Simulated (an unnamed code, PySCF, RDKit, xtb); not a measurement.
# CH4FNS: from the formula to a structure, part 2 of 2

Task: start from the formula CH4FNS, draw up candidate structures, narrow them down in stages, and characterise the one that lies lowest at 298.15 K.

xtb, the unnamed code and PySCF; isolated molecules.

**11. Free energies and the winner**

Energies in kcal/mol from c398a; G adds the thermal terms to the CCSD(T)/def2-TZVP energy. The columns left of the relaxed level are at the tight-binding geometries.

| label | SMILES | spin | GFN2-xTB | HF/STO-3G | r2SCAN-D4/def2-SVP | B3LYP-D3(BJ)/def2-SVP | HF/def2-TZVP | MP2/def2-TZVP | CCSD(T)/def2-TZVP | G | share at equilibrium | T1 |
| --- | --- | --- | --- | --- | --- | --- | --- | --- | --- | --- | --- | --- |
| c398a | N[C@H](F)S | singlet | 0.0 | 0.0 | 0.0 | 0.0 | 0.0 | 0.0 | 0.0 | 0.0 | 100.0 % | 0.011 |
| c745b | FCNS | singlet | 1.6 | 8.0 | 16.3 | 8.3 | 6.8 | 8.7 | 8.2 | 8.5 | < 0.1 % | 0.011 |
| c889a | NSCF | singlet | 6.5 | 2.3 | 14.1 | 13.2 | 10.0 | 9.9 | 9.7 | 10.2 | < 0.1 % | 0.012 |

Lowest found: c398a, `N[C@H](F)S`, a singlet of point group C1. Bond lengths: C1–F2 1.375 Å, C1–N3 1.428 Å, C1–S4 1.827 Å, N3–H5 1.017 Å, N3–H6 1.021 Å, C1–H7 1.110 Å, S4–H8 1.354 Å. Angles: F2–C1–N3 107.5°, F2–C1–S4 112.1°, N3–C1–S4 110.6°, F2–C1–H7 106.0°, N3–C1–H7 116.4°, S4–C1–H7 104.2°, C1–N3–H5 111.2°, C1–N3–H6 110.9°, C1–S4–H8 94.1°, H5–N3–H6 109.3°.

```xyz
8

C    -1.3165    1.4156   -0.7864
F     0.0556    1.4990   -0.8169
N    -1.7630    2.1146    0.3758
S    -2.0813    2.1143   -2.2915
H    -2.7787    2.1633    0.4091
H    -1.4191    1.6653    1.2255
H    -1.5574    0.3332   -0.8350
H    -1.8144    3.3966   -1.9487
```

**12. Density, orbitals and dipole (PBE0/def2-TZVPD)**

The input, input.yaml:

```yaml
crystal:
  periodic: [false, false, false]
  atoms:
    - {symbol: C, position_ang: [-1.316498, 1.415600, -0.786358]}
    - {symbol: F, position_ang: [0.055591, 1.499039, -0.816866]}
    - {symbol: "N", position_ang: [-1.762991, 2.114649, 0.375843]}
    - {symbol: S, position_ang: [-2.081328, 2.114330, -2.291494]}
    - {symbol: H, position_ang: [-2.778712, 2.163336, 0.409097]}
    - {symbol: H, position_ang: [-1.419134, 1.665252, 1.225523]}
    - {symbol: H, position_ang: [-1.557430, 0.333190, -0.835018]}
    - {symbol: H, position_ang: [-1.814356, 3.396639, -1.948715]}
basis:
  gaussian: {orbitals: def2-TZVPD}
hamiltonian: {xc: {name: PBE0}}
output: {forces: true, orbitals: {seedname: orbitals}}
```

The run is started by

```sh
$ dft run input.yaml --threads 2 --pin off --max-ram 4350MiB --events-out events.jsonl --progress --plain --runs-dir runs
```

Log, shortened:

```text
Warning: RAYON_NUM_THREADS=2 ignored (pool sized by the plan → 2); use --threads N
Functional definition: PBE0
  name "PBE0"
[...]
1069 factors; their error is unknown
[...]
mean field -16137.60153970 eV, -593.0459181249 hartree, gradient 2.0e-5 eV, S^2 0.000000; 0 other end points of the search recorded, 0 dependent functions left out
[...]
reference -16137.60158380 eV, -593.0459197456 hartree; 21, 21 occupied and 175, 175 virtual orbitals, 1069 factors
Total energy: -16137.60158380 eV, -593.0459197456 hartree
Atom 0 at    -1.316498     1.415600    -0.786358 Å, force    -0.332873    -0.130816    -0.251215 eV/Å
Atom 1 at     0.055591     1.499039    -0.816866 Å, force    -0.131183     0.020914     0.010099 eV/Å
Atom 2 at    -1.762991     2.114649     0.375843 Å, force    -0.061840    -0.192672     0.146810 eV/Å
Atom 3 at    -2.081328     2.114330    -2.291494 Å, force     0.275267     0.090281     0.411112 eV/Å
Atom 4 at    -2.778712     2.163336     0.409097 Å, force     0.301031    -0.015327    -0.045787 eV/Å
Atom 5 at    -1.419134     1.665252     1.225523 Å, force    -0.098699     0.113834    -0.253282 eV/Å
Atom 6 at    -1.557430     0.333190    -0.835018 Å, force     0.113287     0.340529     0.052515 eV/Å
Atom 7 at    -1.814356     3.396639    -1.948715 Å, force    -0.064991    -0.226743    -0.070254 eV/Å
Dipole moment:    -0.341732    -0.140844     0.334539 e Å
```

Wall time 4.8 s (2 threads of Arm Neoverse V1, shared host).

**13. Frequencies after a tight-binding relaxation (GFN2-xTB)**

The input, start.xyz:

```xyz
8
c398a
C     -1.316498     1.415600    -0.786358
F      0.055591     1.499039    -0.816866
N     -1.762991     2.114649     0.375843
S     -2.081328     2.114330    -2.291494
H     -2.778712     2.163336     0.409097
H     -1.419134     1.665252     1.225523
H     -1.557430     0.333190    -0.835018
H     -1.814356     3.396639    -1.948715
```

The run is started by

```sh
$ xtb start.xyz --gfn 2 --ohess tight
```

Log, shortened:

```text
* xtb version 6.7.1
[...]
          :  # basis functions                  26          :
[...]
          :  # electrons                        26          :
[...]
          :  Hamiltonian                  GFN2-xTB          :
[...]
          :  net charge                          0          :
          :  unpaired electrons                  0          :
[...]
   *** convergence criteria satisfied after 10 iterations ***
[...]
   *** GEOMETRY OPTIMIZATION CONVERGED AFTER 11 ITERATIONS ***
[...]
   *** convergence criteria satisfied after 3 iterations ***
[...]
         ::                     SUMMARY                     ::
         :::::::::::::::::::::::::::::::::::::::::::::::::::::
         :: total energy             -15.059218188370 Eh    ::
         :: gradient norm              0.000198025371 Eh/a0 ::
         :: HOMO-LUMO gap              4.599788239167 eV    ::
         ::.................................................::
         :: SCC energy               -15.149977039645 Eh    ::
         :: -> isotropic ES            0.028095839794 Eh    ::
         :: -> anisotropic ES          0.000678249738 Eh    ::
         :: -> anisotropic XC          0.004100604155 Eh    ::
         :: -> dispersion             -0.003644915228 Eh    ::
         :: repulsion energy           0.090758851275 Eh    ::
         :: add. restraining           0.000000000000 Eh    ::
         :: total charge              -0.000000000000 e     ::
         :::::::::::::::::::::::::::::::::::::::::::::::::::::
[...]
        13        2.0000           -0.3936801             -10.7126 (HOMO)
        14                         -0.2246410              -6.1128 (LUMO)
[...]
     #   Z          covCN         q      C6AA      α(0)
     1   6          3.582     0.264    17.141     6.009
     2   9          0.804    -0.233    11.583     4.020
     3   7          2.675    -0.337    28.675     7.953
     4  16          1.952    -0.256   152.075    20.756
     5   1          0.860     0.169     1.280     1.772
     6   1          0.860     0.172     1.259     1.758
     7   1          0.923     0.032     2.556     2.500
     8   1          0.923     0.189     1.156     1.681
[...]
          | TOTAL ENERGY              -15.059218188370 Eh   |
          | TOTAL ENTHALPY            -14.999914283459 Eh   |
          | TOTAL FREE ENERGY         -15.034513228221 Eh   |
          | GRADIENT NORM               0.000198016449 Eh/α |
[...]
```

**14. Electronic excitations (TD-CAM-B3LYP/def2-SVPD)**

An in-house driver calls PySCF's response routines at TD-CAM-B3LYP/def2-SVPD; it has no typed input.

Log:

```text
coarse grid: 7344 points
cycle   1  E = -592.8464545918  dE =  3.730e-01  |g| = 5.925e-01  |ddm| = 3.231e+00
cycle   2  E = -592.8288286095  dE =  1.763e-02  |g| = 7.336e-01  |ddm| = 1.626e+00
cycle   3  E = -592.9219546271  dE = -9.313e-02  |g| = 5.701e-02  |ddm| = 6.957e-01
cycle   4  E = -592.9225006882  dE = -5.461e-04  |g| = 2.768e-02  |ddm| = 9.024e-02
cycle   5  E = -592.9226531855  dE = -1.525e-04  |g| = 6.999e-03  |ddm| = 5.919e-02
cycle   6  E = -592.9226656465  dE = -1.246e-05  |g| = 1.595e-03  |ddm| = 1.167e-02
cycle   7  E = -592.9226665621  dE = -9.156e-07  |g| = 4.230e-04  |ddm| = 5.806e-03
final grid: 67040 points
cycle   8  E = -592.9820680959  dE = -1.353e-05  |g| = 3.477e-03  |ddm| = 2.868e-02
cycle   9  E = -592.9820670069  dE =  1.089e-06  |g| = 4.435e-03  |ddm| = 8.017e-03
cycle  10  E = -592.9820703527  dE = -3.346e-06  |g| = 1.752e-04  |ddm| = 4.466e-03
cycle  11  E = -592.9820703585  dE = -5.813e-09  |g| = 1.282e-04  |ddm| = 4.582e-04
cycle  12  E = -592.9820703618  dE = -3.339e-09  |g| = 2.402e-05  |ddm| = 2.797e-04
cycle  13  E = -592.9820703620  dE = -1.644e-10  |g| = 5.661e-06  |ddm| = 4.245e-05
converged SCF energy = -592.9820703620

Static polarisability (au): isotropic 45.797, principal 40.827 43.829 52.734

Singlet excitations
state   eV       nm        f      main configurations
  1   5.8214    213.0   0.00358   H->L 0.65, H->L+2 0.24
  2   6.8259    181.6   0.03471   H->L+1 0.86
  3   6.9440    178.5   0.01193   H-1->L 0.83
  4   7.4170    167.2   0.02391   H->L+2 0.41, H-1->L+2 0.18, H->L 0.17
  5   7.4832    165.7   0.03416   H-1->L+2 0.51, H->L+2 0.12, H-1->L+1 0.11
  6   7.9330    156.3   0.01605   H->L+3 0.67, H-1->L+1 0.11
  7   8.0112    154.8   0.03588   H-1->L+1 0.54, H->L+3 0.17, H-1->L+2 0.12
  8   8.3565    148.4   0.05826   H-1->L+3 0.49, H-1->L+4 0.12, H-1->L+6 0.11

Triplet excitations (Tamm-Dancoff, eV): 5.3159 6.3136 6.6022
```

The roots found:

| excited state | energy (eV) | strength |
| --- | --- | --- |
| 1 | 5.821 | 0.0036 |
| 2 | 6.826 | 0.0347 |
| 3 | 6.944 | 0.0119 |
| 4 | 7.417 | 0.0239 |
| 5 | 7.483 | 0.0342 |
| 6 | 7.933 | 0.0160 |
| 7 | 8.011 | 0.0359 |
| 8 | 8.357 | 0.0583 |

**15. NMR shieldings (GIAO PBE0/pcSseg-1)**

An in-house driver calls PySCF's response routines at GIAO PBE0/pcSseg-1; it has no typed input.

Log:

```text
coarse grid: 7344 points
cycle   1  E = -592.8193538027  dE =  3.767e-01  |g| = 5.679e-01  |ddm| = 2.400e+00
cycle   2  E = -592.7718656620  dE =  4.749e-02  |g| = 8.100e-01  |ddm| = 8.011e-01
cycle   3  E = -592.8797481960  dE = -1.079e-01  |g| = 5.826e-02  |ddm| = 4.608e-01
cycle   4  E = -592.8803382612  dE = -5.901e-04  |g| = 2.905e-02  |ddm| = 6.975e-02
cycle   5  E = -592.8804908004  dE = -1.525e-04  |g| = 6.178e-03  |ddm| = 2.300e-02
cycle   6  E = -592.8804984748  dE = -7.674e-06  |g| = 1.956e-03  |ddm| = 6.966e-03
final grid: 67040 points
cycle   7  E = -592.9094759794  dE = -1.523e-05  |g| = 9.133e-03  |ddm| = 1.820e-02
cycle   8  E = -592.9094608290  dE =  1.515e-05  |g| = 1.269e-02  |ddm| = 1.617e-02
cycle   9  E = -592.9094930077  dE = -3.218e-05  |g| = 7.668e-04  |ddm| = 9.276e-03
cycle  10  E = -592.9094931132  dE = -1.055e-07  |g| = 2.110e-04  |ddm| = 7.967e-04
cycle  11  E = -592.9094931201  dE = -6.874e-09  |g| = 6.968e-05  |ddm| = 1.762e-04
cycle  12  E = -592.9094931210  dE = -8.873e-10  |g| = 1.070e-05  |ddm| = 5.783e-05
converged SCF energy = -592.9094931210

GIAO shielding tensors (ppm)
atom      isotropic    diamagn.    paramagn.     s11        s22        s33       span
  0 C       78.422     238.339    -159.918     38.879     78.959    117.427     78.549
  1 F      304.996     477.689    -172.693    255.734    315.615    343.639     87.906
  2 N      193.125     315.639    -122.515    140.659    197.465    241.250    100.591
  3 S      472.921    1053.283    -580.362    228.523    400.593    789.648    561.125
  4 H       29.798      29.328       0.470     23.213     28.333     37.848     14.636
  5 H       29.601      32.405      -2.804     22.920     26.047     39.836     16.916
  6 H       24.918      29.592      -4.674     22.153     23.328     29.273      7.120
  7 H       28.248      27.246       1.002     23.452     26.433     34.860     11.408
```

Isotropic shieldings, averaged over atoms that the bond graph makes equivalent (absolute, not shifts):

| atoms | shielding (ppm) |
| --- | --- |
| C1 | 78.4 |
| F2 | 305.0 |
| N3 | 193.1 |
| S4 | 472.9 |
| H5, H6 | 29.70 |
| H7 | 24.92 |
| H8 | 28.25 |

**16. The cation at the same geometry (PBE0/def2-TZVPD)**

The input, input.yaml:

```yaml
crystal:
  periodic: [false, false, false]
  atoms:
    - symbol: C
      position_ang: [-1.316498, 1.415600, -0.786358]
    - symbol: F
      position_ang: [0.055591, 1.499039, -0.816866]
    - symbol: "N"
      position_ang: [-1.762991, 2.114649, 0.375843]
    - symbol: S
      position_ang: [-2.081328, 2.114330, -2.291494]
    - symbol: H
      position_ang: [-2.778712, 2.163336, 0.409097]
    - symbol: H
      position_ang: [-1.419134, 1.665252, 1.225523]
    - symbol: H
      position_ang: [-1.557430, 0.333190, -0.835018]
    - symbol: H
      position_ang: [-1.814356, 3.396639, -1.948715]
basis:
  gaussian:
    orbitals: def2-TZVPD
total_charge: 1
magnetization:
  spin_polarized: true
  initial_magnetization: 1
hamiltonian:
  xc: {name: PBE0}
```

The run is started by

```sh
$ dft run input.yaml --threads 2 --pin off --max-ram 4350MiB --events-out events.jsonl --progress --plain --runs-dir runs
```

Log:

```text
Warning: RAYON_NUM_THREADS=2 ignored (pool sized by the plan → 2); use --threads N
Functional definition: PBE0
  name "PBE0"
  parameter a = 0.25
  parameter kappa = 0.804
  parameter beta = 0.06672455060314922
  exchange = (1 - a)*pbe_x(kappa = kappa, mu = beta*pi^2/3) + a*exact_x
  correlation = pbe_c(beta = beta)
1069 factors; their error is unknown
mean field evaluation 1: about -16113.6237 eV, gradient 6.1e1 eV
mean field evaluation 2: about -16037.6747 eV, gradient 1.3e2 eV
mean field evaluation 4: about -16123.7583 eV, gradient 2.7e1 eV
mean field evaluation 8: about -16127.7141 eV, gradient 3.9e-1 eV
mean field evaluation 16: about -16127.7432 eV, gradient 2.8e-2 eV
mean field evaluation 32: about -16127.6436 eV, gradient 5.3e-1 eV
mean field -16127.74315792 eV, -592.6836292768 hartree, gradient 2.9e-5 eV, S^2 0.757856; 2 other end points of the search recorded, 0 dependent functions left out
reference -16127.74319114 eV, -592.6836304974 hartree; 21, 20 occupied and 175, 176 virtual orbitals, 1069 factors
Total energy: -16127.74319114 eV, -592.6836304974 hartree
```

Run time: 9.9 s. Hardware: 2 threads of Arm Neoverse V1, shared host; peak memory 0.52 GiB.

Difference from the parent: 9.86 eV.

**17. The anion at the same geometry (PBE0/def2-TZVPD)**

The input, input.yaml:

```yaml
crystal:
  periodic: [false, false, false]
  atoms:
    - {symbol: C, position_ang: [-1.316498, 1.415600, -0.786358]}
    - {symbol: F, position_ang: [0.055591, 1.499039, -0.816866]}
    - {symbol: "N", position_ang: [-1.762991, 2.114649, 0.375843]}
    - {symbol: S, position_ang: [-2.081328, 2.114330, -2.291494]}
    - {symbol: H, position_ang: [-2.778712, 2.163336, 0.409097]}
    - {symbol: H, position_ang: [-1.419134, 1.665252, 1.225523]}
    - {symbol: H, position_ang: [-1.557430, 0.333190, -0.835018]}
    - {symbol: H, position_ang: [-1.814356, 3.396639, -1.948715]}
basis:
  gaussian: {orbitals: def2-TZVPD}
scf: {lower_state_search: off}
hamiltonian: {xc: pbe0}
total_charge: -1
magnetization: {spin_polarized: true, initial_magnetization: 1}
```

The run is started by

```sh
$ dft run input.yaml --threads 2 --pin off --max-ram 4350MiB --events-out events.jsonl --progress --plain --runs-dir runs
```

Log, shortened:

```text
Warning: RAYON_NUM_THREADS=2 ignored (pool sized by the plan → 2); use --threads N
Functional definition: PBE0
  name "PBE0"
[...]
1069 factors; their error is unknown
[...]
a density is far from that of the atoms, so the factors are made again for it
1369 factors; integrals over basis functions are off by at most 1.5e-3 eV
mean field -16136.54519305 eV, -593.0070981015 hartree, gradient 2.3e-6 eV, S^2 0.750274; 0 other end points of the search recorded, 0 dependent functions left out
reference -16136.54523175 eV, -593.0070995236 hartree; 22, 21 occupied and 174, 175 virtual orbitals, 1369 factors
Total energy: -16136.54523175 eV, -593.0070995236 hartree
Checks for a lower state left out: stability, starts, cluster_reference, orbital_swaps, neighbouring_geometries, increment
```

Wall time 11 s (2 threads of Arm Neoverse V1, shared host); peak memory 0.51 GiB.

Parent less the species with the added electron: -1.06 eV. The extra electron isn't bound at this geometry, so the number measures the basis, not the molecule.

**18. The triplet at the same geometry (PBE0/def2-TZVPD)**

Edit input.yaml of step 17 so:

```diff
@@ -12,6 +12,8 @@
 basis:
-  gaussian: {orbitals: def2-TZVPD}
-scf: {lower_state_search: off}
-hamiltonian: {xc: pbe0}
-total_charge: -1
-magnetization: {spin_polarized: true, initial_magnetization: 1}
+  gaussian:
+    orbitals: def2-TZVPD
+magnetization:
+  spin_polarized: true
+  initial_magnetization: 2
+hamiltonian:
+  xc: pbe0
```

The run is started by

```sh
$ dft run input.yaml --threads 2 --pin off --max-ram 4350MiB --events-out events.jsonl --progress --plain --runs-dir runs
```

Log:

```text
Warning: RAYON_NUM_THREADS=2 ignored (pool sized by the plan → 2); use --threads N
Functional definition: PBE0
  name "PBE0"
  parameter a = 0.25
  parameter kappa = 0.804
  parameter beta = 0.06672455060314922
  exchange = (1 - a)*pbe_x(kappa = kappa, mu = beta*pi^2/3) + a*exact_x
  correlation = pbe_c(beta = beta)
1069 factors; their error is unknown
mean field evaluation 1: about -16126.4901 eV, gradient 3.8e1 eV
mean field evaluation 2: about -16106.4950 eV, gradient 6.9e1 eV
mean field evaluation 4: about -16132.2298 eV, gradient 5.2e0 eV
mean field evaluation 8: about -16132.3716 eV, gradient 2.5e-1 eV
mean field evaluation 16: about -16132.4038 eV, gradient 4.5e-3 eV
mean field evaluation 32: about -16132.3147 eV, gradient 1.6e0 eV
mean field -16132.40376195 eV, -592.8549033158 hartree, gradient 3.8e-5 eV, S^2 2.006369; 4 other end points of the search recorded, 0 dependent functions left out
reference -16132.40381399 eV, -592.8549052280 hartree; 22, 20 occupied and 174, 176 virtual orbitals, 1069 factors
Total energy: -16132.40381399 eV, -592.8549052280 hartree
```

Wall time 11 s (2 threads of Arm Neoverse V1, shared host); peak memory 0.52 GiB.

It lies 5.20 eV above the singlet.

**19. Stability of the closed-shell solution (PBE0/def2-SVP)**

The input, input.py:

```python
from pyscf import gto, dft

system = gto.M(
    atom=[
    ('C', (-1.316498, 1.415600, -0.786358)),
    ('F', (0.055591, 1.499039, -0.816866)),
    ('N', (-1.762991, 2.114649, 0.375843)),
    ('S', (-2.081328, 2.114330, -2.291494)),
    ('H', (-2.778712, 2.163336, 0.409097)),
    ('H', (-1.419134, 1.665252, 1.225523)),
    ('H', (-1.557430, 0.333190, -0.835018)),
    ('H', (-1.814356, 3.396639, -1.948715)),
],
    max_memory=3100,
    basis='def2-svp',
    verbose=3,
)

mf = dft.RKS(system, xc='pbe0')
mf = mf.density_fit(auxbasis='def2-universal-jkfit')
mf.grids.level = 3
mf.max_cycle = 100
mf.kernel()
if not mf.converged:
    mf = mf.newton().run(mf.mo_coeff, mf.mo_occ)

energy = mf.e_tot
print('E(%s) = %.9f' % ('PBE0', energy))
mo_i, mo_e, stable_i, stable_e = mf.stability(internal=True, external=True, return_status=True)
print('stable: internal', stable_i, 'external', stable_e)
```

The run is started by

```sh
$ OMP_NUM_THREADS=2 python input.py
```

Log:

```text
converged SCF energy = -592.672056011181
E(PBE0) = -592.672056011
<class 'pyscf.df.df_jk.DFRKS'> wavefunction is stable in the internal stability analysis
<class 'pyscf.df.df_jk.DFRKS'> wavefunction is stable in the real -> complex stability analysis
<class 'pyscf.df.df_jk.DFRKS'> wavefunction is stable in the RHF/RKS -> UHF/UKS stability analysis
stable: internal True external True
```

**20. What came out**

The summary covers parts 1 to 2.

| quantity | value |
| --- | --- |
| lowest structure found | N[C@H](F)S, singlet, C1 |
| next finalist | FCNS, singlet, 8.5 kcal/mol higher in G |
| share at equilibrium, among the finalists | 100.0 % |
| funnel | 41 starts, 33 minima at GFN2-xTB, 19 screening runs, 4 relaxed, 3 ranked |
| harmonic wavenumbers, lowest and highest (B3LYP-D3(BJ)/def2-SVP) | 244 and 3609 cm⁻¹ |
| rotational constants, same geometry | 0.3129, 0.1513, 0.1106 cm⁻¹ |
| dipole moment (PBE0/def2-TZVPD) | 2.39 D |
| HOMO energy (PBE0/def2-TZVPD) | -7.52 eV |
| LUMO energy (PBE0/def2-TZVPD) | -0.06 eV |
| HOMO–LUMO gap (PBE0/def2-TZVPD) | 7.47 eV |
| lowest excitation (TD-CAM-B3LYP/def2-SVPD) | 5.82 eV (f = 0.004) |
| strongest of the states computed, same level | 8.36 eV (f = 0.058) |
| lowest triplet excitation, same level, Tamm-Dancoff | 5.32 eV |
| vertical ionisation energy | 9.86 eV |
| vertical electron affinity | -1.06 eV (unbound: the value depends on the basis) |
| vertical triplet less singlet | +5.20 eV |

The search ends on `N[C@H](F)S`. Among the finalists first place is clear (8.5 kcal/mol); structures outside the list aren't covered. HF/STO-3G, r2SCAN-D4/def2-SVP, B3LYP-D3(BJ)/def2-SVP, HF/def2-TZVP and MP2/def2-TZVP already put its bonding pattern lowest among the structures in one piece; GFN2-xTB favours the singlet CNSF (c287b, not a finalist). One minimum inside the window was never screened. Lowest found is not proven lowest: the search is finite, and each finalist counts with one conformer. Patterns outside the rules of the enumeration were met only by chance.
